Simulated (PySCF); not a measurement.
Species: `C/C=C(/C)C=O`. The columns A, B, C and D hold Mulliken, IAO, Hirshfeld and ESP-fitted charges (e) of one PBE0/pcSseg-1 density (PySCF), in a shuffled order. Coordinates in Å (GFN2-xTB); the density's dipole moment is (-1.16, -2.44, 0.25) D.

```csv
atom,x,y,z,A,B,C,D
C1,2.023,-0.162,0.181,-0.432,-0.554,-0.121,-0.186
C2,0.634,-0.686,0.185,-0.079,+0.054,-0.004,-0.120
C3,-0.482,0.026,-0.036,-0.072,-0.033,-0.019,-0.442
C4,-1.843,-0.608,-0.023,-0.426,-0.656,-0.119,-0.143
C5,-0.458,1.458,-0.333,+0.240,+0.465,+0.116,+0.319
O6,0.502,2.191,-0.301,-0.402,-0.475,-0.214,-0.370
H7,2.740,-0.965,0.030,+0.145,+0.151,+0.045,+0.118
H8,2.238,0.318,1.138,+0.168,+0.182,+0.053,+0.142
H9,2.150,0.603,-0.583,+0.173,+0.193,+0.041,+0.151
H10,0.529,-1.745,0.393,+0.144,+0.114,+0.049,+0.094
H11,-2.330,-0.477,-0.989,+0.150,+0.185,+0.045,+0.132
H12,-2.473,-0.141,0.733,+0.150,+0.190,+0.045,+0.132
H13,-1.777,-1.672,0.190,+0.150,+0.184,+0.048,+0.116
H14,-1.455,1.860,-0.607,+0.090,-0.001,+0.035,+0.058
```

Problem. Which column most likely holds the ESP-fitted charges?

Solution. B. Σ q r misses the density's dipole by 0.02 D (B), 0.25 D (D), 0.41 D (A), 0.89 D (C). Charges fitted to the outside potential are the only set here that is tied to the molecule's multipoles.

Problem. And the Hirshfeld charges?

Solution. C. The mean sizes are 0.068 e (C), 0.180 e (D), 0.202 e (A), 0.245 e (B), and Hirshfeld charges are commonly the smallest of these schemes.

As computed, A = IAO, B = ESP-fitted, C = Hirshfeld, D = Mulliken. Hydrogens on carbon: IAO +0.09 to +0.17, ESP-fitted 0.00 to +0.19, Hirshfeld +0.04 to +0.05, Mulliken +0.06 to +0.15 e.

The IAO scheme projects the occupied orbitals on a minimal set of polarised atomic orbitals and counts the electrons in each atom's part of it. The Mulliken scheme counts on each atom the diagonal of the density matrix times the overlap matrix over that atom's basis functions.

One conformer (not necessarily the lowest) at the GFN2-xTB geometry, without solvent, vibrations or thermal averaging. GFN2-xTB frequencies show an imaginary mode (25i cm⁻¹), so this geometry is no minimum at that level.

The values belong to the conformer `[CH3:1]/[CH:2]=[C:3](/[CH3:4])[CH:5]=[O:6]`: C2–C3–C5–O6 -7°.

Cost: the PBE0/pcSseg-1 NMR shielding run behind this (14 atoms in its input) needed 15 s (wall time) on one thread (processor not recorded).
